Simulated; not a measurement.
Geometry optimisation, RKS B3LYP-D4/STO-3G.

The input (input.yaml):

```yaml
crystal:
  periodic: [false, false, false]
  atoms:
    - { symbol: C, position_ang: [-0.5045, 0.3695, 1.4421] }
    - { symbol: C, position_ang: [-0.2851, -0.0155, 0.1839] }
    - { symbol: C, position_ang: [-1.1351, 0.4392, -1.0071] }
    - { symbol: C, position_ang: [0.8922, -0.9937, -0.0994] }
    - { symbol: S, position_ang: [2.2588, -0.179, -0.8336] }
    - { symbol: H, position_ang: [-1.359, 1.1314, 1.6264] }
    - { symbol: H, position_ang: [0.051, 0.0814, 2.2911] }
    - { symbol: H, position_ang: [-1.5103, -0.409, -1.5034] }
    - { symbol: H, position_ang: [-1.9151, 1.1198, -0.6506] }
    - { symbol: H, position_ang: [-0.4821, 0.9817, -1.6915] }
    - { symbol: H, position_ang: [1.132, -1.5048, 0.8441] }
    - { symbol: H, position_ang: [0.4859, -1.776, -0.7627] }
    - { symbol: H, position_ang: [2.392, 0.7201, 0.1758] }
basis:
  gaussian: { orbitals: STO-3G }
hamiltonian:
  xc: b3lyp
  dispersion: d4
relax:
  f_tol: 0.02
  max_steps: 40
scf:
  lower_state_search: "off"
```

Run as:

```bash
$ dft run input.yaml --threads 1 --pin off --max-ram 2048MiB --backend cpu --events-out ev --progress --plain --runs-dir out
```

Problem. Where does it end, and by what steps?

Solution. The run converged. Limits of this set-up: minimal basis. After 9 steps the energy has fallen by 0.376 eV; H13 moved furthest, 0.15 Å.

```
step  energy less start (eV)  largest force component (eV/Å)  accepted
   0                  0.0000                           3.298       yes
   1                 -0.3264                           1.142       yes
   2                 -0.3369                           0.580       yes
   3                 -0.3536                           0.469       yes
   4                 -0.3726                           0.089       yes
   5                 -0.3744                           0.049       yes
   6                 -0.3746                           0.129       yes
   7                 -0.3753                           0.042       yes
   8                 -0.3755                           0.039       yes
   9                 -0.3757                           0.015       yes
```

```xyz
13
Properties=species:S:1:pos:R:3
C -0.603 0.364 1.480
C -0.313 -0.032 0.233
C -1.089 0.464 -0.996
C 0.860 -0.984 -0.062
S 2.241 -0.155 -0.950
H -1.421 1.062 1.692
H -0.033 0.004 2.344
H -1.605 -0.377 -1.491
H -1.836 1.220 -0.715
H -0.390 0.902 -1.729
H 1.215 -1.439 0.880
H 0.519 -1.802 -0.721
H 2.474 0.738 0.051
```

Whether the end is a true minimum wasn't checked by a vibrational analysis.

Run time: 20 s on 1 thread of Arm Neoverse V1, with other jobs on the host, peak memory 0.1 GiB.
